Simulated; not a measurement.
Job for the program: U-CCSD(T)/cc-pVDZ on C2H2 (SMILES C#C), a point of a bond scan (R = 2.125 Å).

Input:
```yaml
crystal:
  periodic: [false, false, false]
  atoms:
    - {symbol: C, position_ang: [-0.00000000, -0.00000000, -0.59839536]}
    - {symbol: C, position_ang: [0.00000000, 0.00000000, 0.59839536]}
    - {symbol: H, position_ang: [0.00000000, 0.00000000, -2.72373472]}
    - {symbol: H, position_ang: [0.00000000, 0.00000000, 1.66106504]}
basis:
  gaussian:
    orbitals: cc-pVDZ
correlation: {method: ccsd_t, electrons: outside_noble_gas}
scf: {omitted_lower_state_checks: [cluster_reference]}
magnetization: {spin_polarized: true, initial_magnetization: 0}
```

The log:

```
WARN dft: RAYON_NUM_THREADS=2 ignored (pool sized by the plan → 2); use --threads N
Functional definition: HF
these checks for a lower state are left out or cut short: cluster_reference
integrals: 0.01 GiB planned
352 factors; integrals over basis functions are off by at most 1.3e-3 eV
mean field: 0.06 GiB planned
mean field evaluation 1: about -2082.0860 eV, gradient 1.7e1 eV
mean field evaluation 2: about -2082.0907 eV, gradient 1.7e1 eV
mean field evaluation 4: about -2084.6839 eV, gradient 2.0e0 eV
mean field evaluation 8: about -2084.7299 eV, gradient 2.5e-4 eV
mean field evaluation 16: about -2084.7299 eV, gradient 2.9e-6 eV
mean field evaluation 32: about -2086.1845 eV, gradient 8.7e-1 eV
mean field evaluation 64: about -2085.0066 eV, gradient 4.1e-5 eV
mean field evaluation 96: about -2086.2139 eV, gradient 3.1e-1 eV
mean field -2086.21916498 eV, -76.6671402228 hartree, gradient 2.3e-6 eV, S^2 1.116476; 9 other end points of the search recorded, 0 dependent functions left out
2 core orbitals not correlated
reference -2086.21916498 eV, -76.6671402228 hartree; 5, 5 occupied and 31, 31 virtual orbitals, 352 factors
second order -5.57525285 eV of doubles, -0.00000000 eV of singles
coupled cluster: 0.08 GiB planned
cycle   1  -5.90449659 eV  change   -3.3e-1 eV  update   9.5e-2
cycle   2  -6.31213761 eV  change   -4.1e-1 eV  update   5.7e-2
cycle   3  -6.59447995 eV  change   -2.8e-1 eV  update   4.1e-2
cycle   4  -6.66647737 eV  change   -7.2e-2 eV  update   2.3e-2
cycle   5  -6.70350402 eV  change   -3.7e-2 eV  update   1.7e-2
cycle   6  -6.77769843 eV  change   -7.4e-2 eV  update   1.4e-2
cycle   7  -6.85543743 eV  change   -7.8e-2 eV  update   1.0e-2
cycle   8  -6.88527108 eV  change   -3.0e-2 eV  update   5.0e-3
cycle   9  -6.89048466 eV  change   -5.2e-3 eV  update   1.9e-3
cycle  10  -6.89180063 eV  change   -1.3e-3 eV  update   8.9e-4
cycle  11  -6.89165679 eV  change    1.4e-4 eV  update   3.6e-4
cycle  12  -6.89158066 eV  change    7.6e-5 eV  update   1.1e-4
cycle  13  -6.89158325 eV  change   -2.6e-6 eV  update   3.8e-5
cycle  14  -6.89153483 eV  change    4.8e-5 eV  update   1.5e-5
cycle  15  -6.89150409 eV  change    3.1e-5 eV  update   7.3e-6
cycle  16  -6.89149393 eV  change    1.0e-5 eV  update   3.4e-6
cycle  17  -6.89148764 eV  change    6.3e-6 eV  update   1.7e-6
cycle  18  -6.89147633 eV  change    1.1e-5 eV  update   1.3e-6
cycle  19  -6.89146969 eV  change    6.6e-6 eV  update   6.1e-7
coupled cluster: 0.08 GiB planned
perturbative correction -0.37494493 eV, -0.0137789720 hartree
WARN: the results are in doubt because among natural orbitals full CI differs from the method by -0.181 eV
Total energy: -2093.48557960 eV, -76.9341760347 hartree
In doubt: among natural orbitals full CI differs from the method by -0.181 eV
Checks for a lower state left out: cluster_reference
```

The calculation finished and met its thresholds. Its determinant has ⟨S²⟩ = 1.12, a mixture of spin states.

Warnings raised: large difference.

Cost: roughly 1.8 core-seconds.
